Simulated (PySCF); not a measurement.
**S2F2 (Difluorodisulfane): B3LYP/STO-6G**

What is the vertical ionisation energy of S2F2 (Difluorodisulfane) at B3LYP/STO-6G? Input form: a Python script.

The results are computed with PySCF 2.14.0.

17 further runs of the same task are left out: 5 that didn't finish, 12 set aside as unsound or not needed.

### Step 1. The system as given

S2F2 has 4 atoms, charge 0, and is taken as a singlet. SMILES: `FSSF`. The shape is that of a GFN2-xTB optimisation.

Bond lengths: F1–S2 1.695 Å, S2–S3 1.921 Å, S3–F4 1.694 Å. Angles: F1–S2–S3 106.1°, S2–S3–F4 105.9°.

### Step 2. The energy at B3LYP/STO-6G

input.py reads:

```python
from pyscf import gto, dft

mol = gto.M(
    atom='''
F     -1.807340    -0.221690    -0.627860
S     -0.459150     0.805490    -0.623660
S      1.055580    -0.303530    -0.217800
F      1.210900    -0.280260     1.469320
''',
    verbose=3,
    charge=0,
    basis='sto-6g',
    max_memory=1860,
)

ks = dft.RKS(mol)
ks.xc = 'b3lyp'
ks.conv_tol = 1e-10
ks.grids.level = 5
ks.kernel()
if not ks.converged:
    ks = ks.newton().run(ks.mo_coeff, ks.mo_occ)

energy = ks.e_tot
print('Final energy', energy)
```

The run is started by

```console
$ OMP_NUM_THREADS=1 python input.py
```

Log:

```text
converged SCF energy = -992.134199863935
Final energy -992.134199863935
```

Wall time 6 s (1 thread of Intel Xeon 6975P-C (Granite Rapids), shared host); peak memory 0.23 GiB.

### Step 3. The doublet cation at the same level

calc.py reads:

```python
from pyscf import gto, dft

molecule = gto.M(
    atom='''
F       -1.807340      -0.221690      -0.627860
S       -0.459150       0.805490      -0.623660
S        1.055580      -0.303530      -0.217800
F        1.210900      -0.280260       1.469320
''',
    charge=1,
    basis='sto-6g',
    max_memory=1860,
    spin=1,
    verbose=3,
)

ks = dft.UKS(molecule)
ks.xc = 'b3lyp'
ks.conv_tol = 1e-10
ks.grids.level = 5
ks.kernel()
if not ks.converged:
    ks = ks.newton().run(ks.mo_coeff, ks.mo_occ)

e_final = ks.e_tot
print('Final energy', e_final)
```

The run is started by

```console
$ OMP_NUM_THREADS=1 python calc.py
```

Log:

```text
WARN: HOMO -0.29173136999488 >= LUMO -0.291731369994883

converged SCF energy = -991.87372585976  <S^2> = 0.76480151  2S+1 = 2.0147471
Final energy -991.8737258597598
```

Run time: 13 s. Hardware: 1 thread of Intel Xeon 6975P-C (Granite Rapids), shared host; peak memory 0.24 GiB.

### Step 4. Summary of results

At B3LYP/STO-6G:

```
                                          quantity          value
                        singlet S2F2: total energy  -992.13420 Eh
                       singlet S2F2: dipole moment         0.56 D
                         singlet S2F2: HOMO energy       -3.62 eV
                         singlet S2F2: LUMO energy        3.44 eV
                       singlet S2F2: HOMO–LUMO gap        7.06 eV
                      doublet cation: total energy  -991.87373 Eh
doublet cation: HOMO energy (highest over α and β)      -12.02 eV
 doublet cation: LUMO energy (lowest over α and β)      -10.54 eV
                              doublet cation: ⟨S²⟩          0.765
vertical ionisation energy (to the doublet cation)       7.088 eV
```

**Reading.** The vertical ionisation energy comes to 7.09 eV (163 kcal/mol). The negative HOMO energy of the first species, 3.62 eV, lies 3.47 eV below that difference. In a minimal basis such a difference can be off by several eV, whatever the method. Mulliken charges (singlet S2F2) run from -0.16 on F4 to +0.16 on S3; they depend strongly on the basis.
